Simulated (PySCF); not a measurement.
PySCF was given this input:
```python
from pyscf import gto, scf, dft

mol = gto.Mole()
mol.atom = '''
    C    -0.006958    0.009851   -0.110372
    O    -0.023412   -0.021476    1.076341
    O     0.097713   -0.033874   -1.218766
    H    -0.552655    0.383700    1.801634
'''
mol.basis = '6-31g'
mol.charge = 2
mol.spin = 3
mol.verbose = 5
mol.build()

mf = dft.UKS(mol)
mf.xc = 'b3lyp'
mf.kernel()
```

Problem. What does this run give for the Mulliken (on the basis functions themselves) charges in atom order, HOMO energy, total energy, number of basis functions, <S^2>, nuclear repulsion energy?

Solution. 
```
Property                                                                                        Result
------------------------------------------------------------------  ----------------------------------
Mulliken (on the basis functions themselves) charges in atom order  C1 0.75, O2 0.09, O3 0.53, H4 0.64
HOMO energy                                                                                  -21.61 eV
total energy                                                                             -5104.2034 eV
number of basis functions                                                                           29
<S^2>                                                                                            3.775
nuclear repulsion energy                                                                    66.1525 Eh
```

These values belong to the quartet that the input sets (three unpaired electrons), at a fixed geometry. The HOMO is a spin-up level, and the lowest empty spin-down level lies below it, which points to a doublet of lower energy.
